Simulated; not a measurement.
A geometry optimisation was started from the structure below. [formaldehyde]+ (intended: bonds C1–O2, C1–H3, C1–H4), every atom displaced at random, sigma 0.10 A.

```xyz
4

C     -0.1201     0.0241     0.0088
O      1.2492    -0.3807     0.0125
H     -0.7595    -0.7714    -0.0706
H     -0.3696     1.1281     0.0492
```
Charge +1, spin multiplicity 2.

Level of theory: frozen-core CCSD(T)/def2-TZVP, unrestricted.

After 7 energy evaluations the energy has fallen by 29.2 kcal/mol and the intended bonds are there. The end point (C2v): minimum.

Final geometry:
```xyz
4

C     -0.0236     0.0061     0.0000
O      1.1365    -0.2937    -0.0003
H     -0.7993    -0.7957    -0.0593
H     -0.3135     1.0834     0.0596
```

At the end point <S²> of the reference = 0.79. Bonds are judged by distance (1.2 times the sum of covalent radii, 1.32 for bridging hydrogen, 1.5 where pieces are held stiffly; atoms across a flat four-ring of two O, N, S or halogen bridges, and doubly bridged s-block atoms, are not joined).
